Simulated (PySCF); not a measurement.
# B2PLYP/aug-cc-pVDZ run of HNO3 (peroxynitrous acid)

What is the vertical singlet–triplet gap of HNO3 (peroxynitrous acid) at B2PLYP/aug-cc-pVDZ? 

The results are computed with PySCF 2.14.0.

### 1 The molecule

HNO3: 5 atoms, total charge 0, spin state singlet. As SMILES, `O=NOO`. The shape is that of a GFN2-xTB optimisation. This is one conformer, not always the lowest.

Bond lengths: O1–N2 1.201 Å, N2–O3 1.273 Å, O3–O4 1.436 Å, O4–H5 0.984 Å. Angles: O1–N2–O3 119.9°, N2–O3–O4 119.3°, O3–O4–H5 102.4°.

### 2 A single-point energy at B2PLYP/aug-cc-pVDZ

Contents of job.py:

```python
# peroxynitrous acid
from pyscf import gto, dft, mp

mol = gto.M(
    atom='''
O        0.065910      -0.913420       1.047340
N       -0.887330      -0.616080       0.379900
O       -0.768700       0.249290      -0.545570
O        0.510450       0.860430      -0.776300
H        1.079670       0.419780      -0.105350
''',
    spin=0,
    verbose=4,
    max_memory=1860,
    basis='aug-cc-pvdz',
)

ks = dft.RKS(mol)
ks.xc = '0.53*HF + 0.47*B88, 0.73*LYP'
ks.conv_tol = 1e-10
ks.grids.level = 7
ks.kernel()
if not ks.converged:
    ks = ks.newton().run(ks.mo_coeff, ks.mo_occ)

pt = mp.MP2(ks, frozen=4).run()
e_final = ks.e_tot + 0.27 * pt.e_corr
print('PT2 part  %.8f' % (0.27 * pt.e_corr))
print('E(%s) = %.9f' % ('B2PLYP', e_final))
```

Launch:

```console
$ OMP_NUM_THREADS=1 python job.py
```

Log:

```text
PySCF version 2.14.0

[... 81 lines left out ...]
converged SCF energy = -280.399677681348
[... 1 line left out ...]
******** <class 'pyscf.mp.mp2.RMP2'> ********
nocc = 12, nmo = 97
frozen orbitals 4
E(RMP2) = -281.381931558814  E_corr = -0.982253877466305
E(SCS-RMP2) = -281.341899200483  E_corr = -0.942221519135261
E_corr(same-spin) = -0.272865154412659
E_corr(oppo-spin) = -0.709388723053645
PT2 part  -0.26520855
E(B2PLYP) = -280.664886228
```

It took 35 s on 1 thread of Arm Neoverse V1, shared host; peak memory 0.52 GiB.

### 3 The triplet

Contents of mol.xyz:

```xyz
5

O      0.065910    -0.913420     1.047340
N     -0.887330    -0.616080     0.379900
O     -0.768700     0.249290    -0.545570
O      0.510450     0.860430    -0.776300
H      1.079670     0.419780    -0.105350
```

Contents of calc.py:

```python
from pyscf import gto, dft, mp

mol = gto.M(
    atom='mol.xyz',
    spin=2,
    verbose=3,
    basis='aug-cc-pvdz',
    max_memory=1860,
)

calc0 = dft.UKS(mol)
calc0.xc = '0.53*HF + 0.47*B88, 0.73*LYP'
calc0.grids.level = 7
calc0.conv_tol = 1e-10
calc0.kernel()
if not calc0.converged:
    calc0 = calc0.newton().run(calc0.mo_coeff, calc0.mo_occ)

pt = mp.MP2(calc0, frozen=4).run()
etot = calc0.e_tot + 0.27 * pt.e_corr
print('PT2 part  %.8f' % (0.27 * pt.e_corr))
print('Final energy', etot)
```

Launch:

```console
$ OMP_NUM_THREADS=1 python calc.py
```

Log:

```text
WARN: HOMO -0.0684520745642292 >= LUMO -0.294908542391549

converged SCF energy = -280.303522355511  <S^2> = 2.0181405  2S+1 = 3.0120694
E(UMP2) = -281.198981080994  E_corr = -0.895458725482299
E(SCS-UMP2) = -281.158852525868  E_corr = -0.855330170356491
PT2 part  -0.24177386
Final energy -280.54529621139153
```

Run time: 86 s. Hardware: 1 thread of Arm Neoverse V1, shared host; peak memory 0.54 GiB.

### 4 Results

Level: B2PLYP/aug-cc-pVDZ, 4 core orbitals frozen.

| quantity | value |
| --- | --- |
| singlet: total energy | -280.66489 Eh |
| singlet: dipole moment (SCF part) | 0.86 D |
| singlet: HOMO energy (SCF part's orbitals) | -10.56 eV |
| singlet: LUMO energy (SCF part's orbitals) | -0.75 eV |
| singlet: HOMO–LUMO gap (SCF part's orbitals) | 9.81 eV |
| triplet: total energy | -280.54530 Eh |
| triplet: dipole moment (SCF part) | 1.15 D |
| triplet: HOMO energy (SCF part's orbitals) (highest over α and β) | -7.71 eV |
| triplet: LUMO energy (SCF part's orbitals) (lowest over α and β) | -3.43 eV |
| triplet: ⟨S²⟩ | 2.018 |
| vertical energy of the triplet above the singlet | 3.254 eV |

**Reading.** At this shape the triplet lies 3.25 eV (75 kcal/mol) above the singlet. Mulliken charges (singlet) run from -0.47 on O1 to +0.60 on N2; in a basis this large or diffuse they mean little. Mulliken charges (triplet) run from -0.40 on O1 to +0.58 on N2; in a basis this large or diffuse they mean little.
